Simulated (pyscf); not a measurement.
Four-centre exchange: H₃Si–AsH–SiH₃ (SMILES [SiH3][AsH][SiH3]) + GaH₃ (SMILES [GaH3]) -> H₃Si–As(SiH₃)–GaH₂ (SMILES [SiH3][As]([SiH3])[GaH2]) + H₂ (SMILES [H][H])

Gas phase, singlet surface, charge 0. Bonds broken: As2–H7, Ga11–H12. Bonds formed: As2–Ga11, H7–H12. Single points on ωB97X-D3(BJ)/def2-SVP structures (PySCF, gas phase).

Transition state (Å):

```xyz
14

Si    -1.9797     1.4565     0.9145
As    -0.2337    -0.0958     0.9580
Si    -0.0955    -0.5261    -1.3354
H     -3.2663     0.7057     0.8201
H     -1.9518     2.2333     2.1833
H     -1.8810     2.3808    -0.2520
H      1.3352     0.6364     1.4560
H      1.3066    -0.9110    -1.6565
H     -0.5003     0.6571    -2.1471
H     -1.0022    -1.6658    -1.6608
Ga     1.2453     2.0604     0.4233
H      2.2781     1.3234     1.5501
H      0.5215     3.2387     1.1239
H      1.8086     1.8460    -1.0040
```

One imaginary mode, 1251i cm⁻¹; descent along it reached the two sides named, in the forms told below.

| bond | change | reactant side (Å) | saddle | product side |
|---|---|---|---|---|
| As2–H7 | breaks | 1.530 | 1.802 | 3.3 |
| Ga11–H12 | breaks | 1.571 | 1.697 | 2.461 |
| As2–Ga11 | forms | 3.2 | 2.7 | 2.388 |
| H7–H12 | forms | 2.398 | 1.170 | 0.765 |

Electronic energies relative to the separated reactants (kJ/mol):

```json
[
 {"level": "ωB97X-D3(BJ)/def2-TZVP", "barrier": "38.1", "reaction energy": "-91.9", "reverse barrier": "130.0"},
 {"level": "PBE/def2-TZVP", "barrier": "34.3", "reaction energy": "-64.6", "reverse barrier": "98.9"},
 {"level": "r²SCAN/def2-TZVP", "barrier": "32.1", "reaction energy": "-70.6", "reverse barrier": "102.7"},
 {"level": "B3LYP-D3(BJ)/def2-TZVP", "barrier": "53.2", "reaction energy": "-57.7", "reverse barrier": "110.8"},
 {"level": "PBE0-D3(BJ)/def2-TZVP", "barrier": "32.4", "reaction energy": "-70.8", "reverse barrier": "103.2"},
 {"level": "M06-2X/def2-TZVP", "barrier": "48.7", "reaction energy": "-78.6", "reverse barrier": "127.3"},
 {"level": "ωB97M-D3(BJ)/def2-TZVP", "barrier": "64.8", "reaction energy": "-55.7", "reverse barrier": "120.5"},
 {"level": "HF/def2-TZVP", "barrier": "154.9", "reaction energy": "-8.9", "reverse barrier": "163.7"}
]
```

With ωB97M-D3(BJ)/def2-TZVP energies and thermal terms (ideal gas, 1 atm, RRHO with modes under 100 cm⁻¹ raised to 100, one conformer, R ln 2 for chiral ones without a mode under 150 cm⁻¹), in kJ/mol:

| T (K) | ΔH‡ | ΔG‡ | ΔH | ΔG |
|---|---|---|---|---|
| 298 | 66.3 | 114.1 | -56.1 | -43.9 |
| 600 | 67.4 | 162.3 | -51.0 | -33.6 |
| 900 | 69.9 | 209.2 | -47.8 | -25.7 |
| 1200 | 72.7 | 255.2 | -45.9 | -18.6 |

On the reactant side the descent ends in a complex, 31.2 kJ/mol under the separated species and 69.3 kJ/mol under the saddle at ωB97X-D3(BJ)/def2-TZVP. At the saddle there is also a short Ga–H contact that neither side keeps. In H₃Si–As(SiH₃)–GaH₂ one silyl group leans towards gallium, which gives a short Ga–Si contact that the formula doesn't show; it is no dative bond from silicon, which has no lone pair here. One saddle was located; it need not be the lowest between these sides. Elements up to Kr have no core potential and no relativistic terms here.
